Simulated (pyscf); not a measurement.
## Multi-bond step: H₃C–Al(F)–F + HCl -> H₃C–Cl + F–AlH–F

Gas phase, singlet surface, charge 0. Bonds broken: C1–Al2, C1–H5, H7–Cl8. Bonds formed: C1–H7, C1–Cl8, Al2–H5. Optimised with ωB97X-D3(BJ)/def2-SVP in PySCF.

Transition state (Å):

```xyz
9

C     -0.5812    -1.0061     1.1121
Al     1.4186    -1.6589     0.7469
F      2.4599    -1.4424     2.0062
F      1.8504    -1.6457    -0.8440
H     -0.0028    -2.3980     1.1024
H     -1.2509    -1.1944     0.2746
H      0.1346    -0.1468     0.9520
Cl    -1.3152     1.2478     1.1055
H     -0.9330    -1.0943     2.1386
```

One imaginary mode, 819i cm⁻¹; descent along it reached the two sides named, in the forms told below.

| bond | change | reactant side (Å) | saddle | product side |
|---|---|---|---|---|
| C1–Al2 | breaks | 1.938 | 2.135 | 2.8 |
| C1–H5 | breaks | 1.103 | 1.507 | 3.2 |
| H7–Cl8 | breaks | 1.289 | 2.018 | 2.350 |
| C1–H7 | forms | 3.0 | 1.130 | 1.103 |
| C1–Cl8 | forms | 3.4 | 2.370 | 1.770 |
| Al2–H5 | forms | 2.543 | 1.641 | 1.561 |

Electronic energies relative to the separated reactants (eV):

| level | barrier | reaction energy | reverse barrier |
|---|---|---|---|
| ωB97X-D3(BJ)/def2-TZVP | 3.03 | +0.76 | 2.28 |
| PBE/def2-TZVP | 2.48 | +0.74 | 1.74 |
| r²SCAN/def2-TZVP | 2.54 | +0.79 | 1.75 |
| B3LYP-D3(BJ)/def2-TZVP | 2.70 | +0.73 | 1.97 |
| PBE0-D3(BJ)/def2-TZVP | 2.72 | +0.76 | 1.96 |
| M06-2X/def2-TZVP | 2.97 | +0.79 | 2.18 |
| ωB97M-D3(BJ)/def2-TZVP | 3.03 | +0.77 | 2.26 |
| HF/def2-TZVP | 3.58 | +0.64 | 2.94 |

With ωB97M-D3(BJ)/def2-TZVP energies and thermal terms (ideal gas, 1 atm, RRHO with modes under 100 cm⁻¹ raised to 100, one conformer, R ln 2 for chiral ones without a mode under 150 cm⁻¹), in eV:

| T (K) | ΔH‡ | ΔG‡ | ΔH | ΔG |
|---|---|---|---|---|
| 298 | 3.02 | 3.45 | +0.79 | +0.80 |
| 600 | 3.01 | 3.89 | +0.75 | +0.82 |
| 900 | 3.03 | 4.32 | +0.72 | +0.87 |
| 1200 | 3.04 | 4.75 | +0.71 | +0.92 |

On the reactant side the descent ends in an adduct with a Al–Cl contact, 0.41 eV under the separated species and 3.44 eV under the saddle at ωB97X-D3(BJ)/def2-TZVP. The same reactants have a lower exit, to CH₄ + F–Al(F)–Cl (barrier +0.18 eV at ωB97M-D3(BJ)/def2-TZVP, against +3.03 eV here). This is the saddle that the search found; another between the same sides may lie lower.
